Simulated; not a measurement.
Reaction: CH4O (methanol, SMILES OC) → CH3 (SMILES [CH3], doublet) + HO (SMILES [OH], doublet) (the C-O bond breaks)
Each species at its own B3LYP-D3(BJ)/def2-TZVP minimum.

Total energies in hartree. Open shells are spin-unrestricted; no spin-orbit coupling. Cores are frozen in correlated methods. No relativity.

```tsv
species	HF/cc-pVTZ	CCSD(T)/cc-pVTZ	HF/cc-pVQZ	CCSD(T)/cc-pVQZ	CCSDT(Q)/cc-pVTZ
1: CH4O (methanol, SMILES CO)	-115.08908	-115.55073	-115.09858	-115.58888	-115.55160
2: CH3 (SMILES [CH3], doublet)	-39.57748	-39.76098	-39.58026	-39.77245	-39.76156
3: HO (SMILES [OH], doublet)	-75.41896	-75.63769	-75.42557	-75.66159	-75.63817
```

**Question.** Work out the bond dissociation energy (enthalpy at 298 K, B3LYP-D3(BJ) rigid-rotor harmonic-oscillator terms) in kcal/mol: take Hartree-Fock from cc-pVQZ, extrapolate the CCSD(T) correlation energy as X^-3 (X = 3, 4), and add CCSDT(Q) - CCSD(T) in cc-pVTZ. The further terms named in the bracket sum to -0.00993 hartree. 1 hartree = 627.51 kcal/mol.

**Answer.** 
Species 1: correlation (64·(-0.49030) - 27·(-0.46165))/37 = -0.51121; step -0.00087; E1 = -115.09858 + (-0.51121) + (-0.00087) = -115.61066
Species 2: correlation (64·(-0.19219) - 27·(-0.18350))/37 = -0.19853; step -0.00058; E2 = -39.58026 + (-0.19853) + (-0.00058) = -39.77937
Species 3: correlation (64·(-0.23602) - 27·(-0.21873))/37 = -0.24864; step -0.00048; E3 = -75.42557 + (-0.24864) + (-0.00048) = -75.67469
-1·E1 +1·E2 +1·E3 -0.00993 = 0.14667 hartree = 92.0 kcal/mol.
